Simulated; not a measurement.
A run for the program: U-B3LYP/cc-pVTZ on NH, 2S+1 = 3, a point of a bond scan (R = 2.396 Å).

Input:
```yaml
crystal:
  periodic: [false, false, false]
  atoms:
    - {symbol: N, position_ang: [-0.00000000, -0.00000000, -0.13023578]}
    - {symbol: H, position_ang: [0.00000000, 0.00000000, 2.26610262]}
basis:
  gaussian:
    orbitals: cc-pVTZ
hamiltonian:
  xc: {name: B3LYP}
magnetization: {spin_polarized: true, initial_magnetization: 2}
```

Program output:

```
WARN dft: RAYON_NUM_THREADS=1 ignored (pool sized by the plan → 1); use --threads N
Functional definition: B3LYP
integrals: 0.00 GiB planned
235 factors; their error is unknown
mean field: 0.08 GiB planned
mean field evaluation 1: about -1496.2487 eV, gradient 1.8e1 eV
mean field evaluation 2: about -1485.5111 eV, gradient 3.6e1 eV
mean field evaluation 4: about -1499.4391 eV, gradient 2.1e0 eV
mean field evaluation 8: about -1499.6484 eV, gradient 1.1e-1 eV
mean field evaluation 16: about -1499.6482 eV, gradient 3.3e-5 eV
mean field -1499.64817963 eV, -55.1110541032 hartree, gradient 3.3e-5 eV, S^2 2.866039; 1 other end points of the search recorded, 0 dependent functions left out
reference -1499.64831963 eV, -55.1110592482 hartree; 5, 3 occupied and 39, 41 virtual orbitals, 235 factors
Total energy: -1499.64831963 eV, -55.1110592482 hartree
```

Self-consistency was reached. Its determinant has ⟨S²⟩ = 2.87, a mixture of spin states.

Cost: roughly 0.6 core-seconds.
